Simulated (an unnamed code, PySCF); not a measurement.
Pair of molecules: C2H2 (SMILES C#C) (first 4 atoms) with C2H2 (SMILES C#C); geometry from B3LYP-D3(BJ)/def2-TZVP, rigid monomers moved along the line of their centres of mass till H4···C6 is 2.45 Å.
(charge 0, multiplicity 1):
```tsv
atom	x (Å)	y (Å)	z (Å)
C	0.0274	-0.0638	-1.1616
C	-0.0176	0.0086	0.0329
H	0.0669	-0.1278	-2.2216
H	-0.0559	0.0714	1.0955
C	-0.3570	0.5060	3.5337
C	0.3470	-0.4585	3.4494
H	-0.9815	1.3627	3.6123
H	0.9717	-1.3156	3.3744
```

Monomers are frozen at their geometry in the pair; levels with a basis set take the counterpoise correction. Rows marked so take none.

Rows in 6-31G* carry no dispersion term and start afresh at each structure (6-31G* with six Cartesian d functions). MP2/6-31G* freezes PySCF's default core.

Run with the unnamed code (Gaussian basis) for Hartree–Fock, density functionals and correlated methods; PySCF for 6-31G* rows, the dispersion terms. Each number belongs to the level named beside it.

Problem. What is the computed interaction energy (PBE-D4/def2-TZVPPD)?

Solution. -6 kJ/mol

The unnamed code is a first-principles code.
